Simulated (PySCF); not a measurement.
**Removing an electron from ethylisocyanate**

Ethylisocyanate, C3H5NO.
Cartesian coordinates in Å at the PBE0-D3(BJ)/def2-SVP level; atoms count from 1:
```
atom  x, y, z in Å
C1    -1.111   -0.379    0.067
C2    -0.161    0.805    0.011
N3     1.207    0.430   -0.124
C4     2.006   -0.460   -0.138
O5     2.865   -1.257   -0.168
H6    -2.149   -0.033    0.176
H7    -1.044   -0.980   -0.852
H8    -0.875   -1.031    0.922
H9    -0.424    1.465   -0.832
H10   -0.265    1.422    0.920
```

Level: PBE0/def2-SVPD (PySCF). Frontier orbitals with their largest atomic shares (Löwdin; up to four atoms above 4 %):

```json
{"orbital": "HOMO−3", "ε (eV)": "-11.06", "main atoms": "C1 38 %, C2 18 %, H6 12 %, H7 9 %"}
{"orbital": "HOMO−2", "ε (eV)": "-10.66", "main atoms": "C1 31 %, C2 16 %, H8 13 %, H7 13 %"}
{"orbital": "HOMO−1", "ε (eV)": "-8.37", "main atoms": "N3 41 %, O5 26 %, C4 13 %, C2 8 %"}
{"orbital": "HOMO", "ε (eV)": "-8.05", "main atoms": "?"}
{"orbital": "LUMO", "ε (eV)": "0.32", "main atoms": "C4 26 %, C2 16 %, C1 14 %, N3 11 %"}
{"orbital": "LUMO+1", "ε (eV)": "0.95", "main atoms": "C4 20 %, O5 15 %, C1 14 %, N3 14 %"}
{"orbital": "LUMO+2", "ε (eV)": "1.37", "main atoms": "C4 30 %, O5 17 %, H10 13 %, H9 12 %"}
```

**Question.** What vertical ionisation energy does ΔSCF give, and how far is −ε(HOMO) from it?

**Answer.** ΔSCF: 10.37 eV (1001 kJ/mol; threshold wavelength 120 nm); ⟨S²⟩ of the doublet left behind is 0.767, against 0.75 for a pure doublet. −ε(HOMO) is 8.05 eV, 2.32 eV below it. In exact Kohn–Sham theory the two would be equal; PBE0 (global hybrid, 25 % exact exchange) falls short of its own ΔSCF value by 22 %. Holes in the HOMO−1 and HOMO−2 were tried too where these lie within 1.2 eV of the HOMO; the lowest converged state counts.

**Question.** On which atoms does the HOMO lie?

**Answer.** N3 (isocyanate nitrogen) 38 %, O5 (oxygen bonded to C) 28 %, C4 (isocyanate carbon) 13 %, C2 (sp3 carbon bound to nitrogen) 10 %, so no atom holds as much as 40 %. The HOMO−1 lies 0.32 eV lower.

**Question.** What kinetic energy would electrons from this vertical process carry with Lyman-α light (10.199 eV)?

**Answer.** The photon is 0.17 eV short of the vertical value.

**Question.** Shift the occupied levels rigidly so that −ε(HOMO) equals the ΔSCF value. What binding energies result?

**Answer.** The shift is +2.32 eV: HOMO 10.37, HOMO−1 10.69, HOMO−2 12.98, HOMO−3 13.38 eV. A rigid shift is only a rough guide to the deeper ionisations.

One conformer (not necessarily the lowest) at the PBE0-D3(BJ)/def2-SVP geometry, without solvent, vibrations or thermal averaging.

Time and hardware: the TDDFT PBE0/def2-SVPD run behind this (10 atoms in its input) took 34 s of wall time on one thread of Arm Neoverse V1, with a peak memory of 0.66 GiB. The host was shared, so the time is rough.
